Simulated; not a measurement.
Born–Oppenheimer molecular dynamics of BH₇NP (10 atoms, charge 0, multiplicity 1). It starts at the highest image of a converged band. Of that band: Neighbouring images differ by up to 1.6 eV, so the band resolves the path poorly. A vibrational analysis at the climbing image gives one clearly imaginary mode, 1234i cm⁻¹: a first-order saddle point.

The calculation used an electronic-structure code, RKS r2SCAN/6-31G*.

```
ensemble                      : NVE (velocity Verlet)
time step                     : 0.5 fs
steps asked                   : 200
starting velocities drawn for : 100 K
seed                          : 6771
```

First frame:

```xyz
10
Properties=species:S:1:pos:R:3
B 0.018 0.176 0.381
N -0.033 -0.218 1.872
H -0.797 -0.788 2.210
H 0.832 -0.361 2.378
H 1.121 0.260 -0.084
H -0.880 -0.259 -0.288
P -0.534 2.329 0.311
H -1.752 2.536 1.020
H 0.277 3.063 1.225
H -0.342 1.121 1.502
```

Q: What does the run give?

A: The run went to its last step.

```json
{
 "steps done": "200",
 "time covered": "100 fs",
 "mean temperature over the second half": "858 K",
 "spread of the potential energy over the second half": "26.5 meV per atom",
 "mean potential energy of the second half above the start": "-78.5 meV per atom"
}
```

The conserved energy stayed within 0.82 meV per atom of its start (net change -0.35 meV per atom), so the integration is sound. The kinetic energy rose, since the run started high on the potential surface and went downhill. A run of 0.1 ps of so small a system gives no equilibrium averages. The orbitals stay closed-shell, which can raise the energy where a bond breaks towards radicals; this wasn't checked here.

Q: What happens to the structure?

A: Between its relaxed ends the band would form B1–P7, N2–H10 and break P7–H10. These pairs go: B1–P7 2.22 → 1.83 Å, N2–H10 1.42 → 1.07 Å, P7–H10 1.71 → 3.47 Å. In the last frame they stand as after the step (other bonds may differ from the relaxed reactants and products). It ends as one piece, BH7NP. Pairs count as bonded within 1.25 times the sum of covalent radii (0.12 Å more for H–H). Another seed would give other details.

Q: How do temperature and energy run in time?

A: 
```csv
time (fs),T (K),potential energy less start (eV),conserved less start (meV/atom)
0,100,0.000,0.00
3,77,0.024,0.01
6,44,0.058,0.01
9,27,0.076,0.02
12,40,0.062,0.02
15,84,0.017,0.02
18,224,-0.128,0.07
21,614,-0.533,-0.15
24,1051,-0.986,-0.30
27,956,-0.886,-0.01
30,1013,-0.945,-0.04
33,1076,-1.011,-0.10
36,1136,-1.077,-0.55
39,605,-0.520,0.16
42,758,-0.687,-0.63
45,650,-0.576,-0.66
48,233,-0.135,0.21
51,811,-0.741,-0.51
54,1245,-1.189,-0.56
57,956,-0.885,0.04
60,960,-0.892,-0.24
63,1024,-0.954,0.11
66,910,-0.839,-0.14
69,499,-0.412,0.07
72,605,-0.522,-0.04
75,913,-0.847,-0.60
78,329,-0.235,0.17
81,700,-0.625,-0.42
84,1195,-1.138,-0.54
87,920,-0.848,0.04
90,990,-0.923,-0.24
93,902,-0.826,0.37
96,974,-0.907,-0.30
99,585,-0.501,0.08
```

Time of the run: 11 min on 1 thread of Arm Neoverse V1, with other jobs on the host, peak memory 0.12 GiB.
